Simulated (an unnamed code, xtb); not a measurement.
Two conformers of CH6NSi−

Structure a is `C[SiH2][NH-]`, a singlet and structure b is `C[SiH2][NH-]`, a singlet. Both are isolated ions in the gas phase, relaxed with BLYP-D3(BJ)/def2-SVPD.

a (Å):

```xyz
9

C    -0.2568    1.7969   -1.8689
N     1.7586    1.2021    0.2108
Si    1.1559    0.6362   -1.2575
H    -0.6777    1.4505   -2.8370
H     0.1212    2.8318   -2.0018
H    -1.0780    1.8347   -1.1235
H     2.0779    0.5528   -2.5075
H     0.4910   -0.7672   -1.3474
H     2.5216    0.6679    0.6458
```

b (Å):

```xyz
9

C    -0.1410    0.9262   -0.8475
N    -0.2180   -1.5938    1.0562
Si    0.4852   -0.1038    0.6902
H    -1.1910    1.2611   -0.7045
H    -0.1104    0.3141   -1.7736
H     0.4871    1.8329   -1.0065
H     0.5223    1.0283    1.7553
H     1.9648   -0.2950    0.3596
H    -1.1687   -1.5483    1.4495
```

**Question.** Estimate E(b) − E(a) at the level CCSD(T)/def2-SVPD + ΔMP2/def2-TZVPPD.

**Answer.** Too close to call at this level: CCSD(T)/def2-SVPD + ΔMP2/def2-TZVPPD gives E(b) − E(a) = +0.26 kcal/mol.

The same difference at several levels:

| level | geometry | E(b) − E(a) (kcal/mol) | departure from the last row (kcal/mol) | job, with rough time for the two |
| --- | --- | --- | --- | --- |
| BLYP-D3(BJ)/def2-SVPD | BLYP-D3(BJ)/def2-SVPD | +0.31 | +0.05 | optimisation, 13 s |
| HF/def2-SVPD | BLYP-D3(BJ)/def2-SVPD | +0.72 | +0.46 | part of the CCSD(T) run |
| MP2/def2-SVPD | BLYP-D3(BJ)/def2-SVPD | +0.53 | +0.27 | part of the CCSD(T) run |
| CCSD(T)/def2-SVPD | BLYP-D3(BJ)/def2-SVPD | +0.47 | +0.21 | single point |
| CCSD(T)/def2-SVPD + ΔMP2/def2-TZVPPD | BLYP-D3(BJ)/def2-SVPD | +0.26 |  | single point, 15 s |

The largest departure from CCSD(T)/def2-SVPD + ΔMP2/def2-TZVPPD is that of HF/def2-SVPD, 0.46 kcal/mol. Levels run at GFN2-xTB geometries aren't shown. The last row adds to CCSD(T) the change of the MP2 difference between the two basis sets, here −0.21 kcal/mol.

With harmonic frequencies from BLYP-D3(BJ)/def2-SVPD (ideal gas, rigid rotor, one conformer each, 298.15 K, 1 atm): the zero-point term adds +0.08 kcal/mol; ΔH is +0.34 and ΔG +0.39 kcal/mol.

The correlated steps freeze 7 core orbitals. Mirror images aren't counted in ΔG. Programs: unnamed code; the last row on 2 threads of Arm Neoverse V2 on a shared host.
